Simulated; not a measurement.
CeO2 (fluorite, Fm-3m), the unnamed program at the PBE level (PAW), all energies at zero smearing, with the estimated change up to a 700 eV cutoff added, with one set of potentials and settings (totals compare only within such a set). Cell of 3 atoms (1 Ce, 2 O): -7715.838 eV.

```
element                            reference phase  E (eV/atom)
-------  -----------------------------------------  -----------
Ce                      Fm-3m, 1 atoms in the cell   -6575.5970
O        C2/m, 4 atoms in the cell, spin-polarised    -565.0000
```

Formation energy per atom, worked out: (-7715.838 − 1×(-6575.5970) − 2×(-565.0000))/3 = -3.414 eV/atom (-329 kJ per mol of atoms), at 0 K, without zero-point energy or fitted corrections.

Measured, for comparison: ΔH_f (eV/atom) -3.76 [room temperature; 298 K; as given in CRC Handbook of Chemistry and Physics, Standard Thermodynamic Properties of Chemical Substances] against -3.41. The calculation is for a static lattice.

Symmetry was held in the PBE relaxation. The workflow began spin-polarised and lost its moments. The 4f shell is in the valence. No Hubbard U is applied. The references are the lowest solids computed at this level, not always the standard phases (solids in place of the gases). Spin–orbit coupling is left out wherever it is not named.

Potentials: the later of the program's two PAW sets.
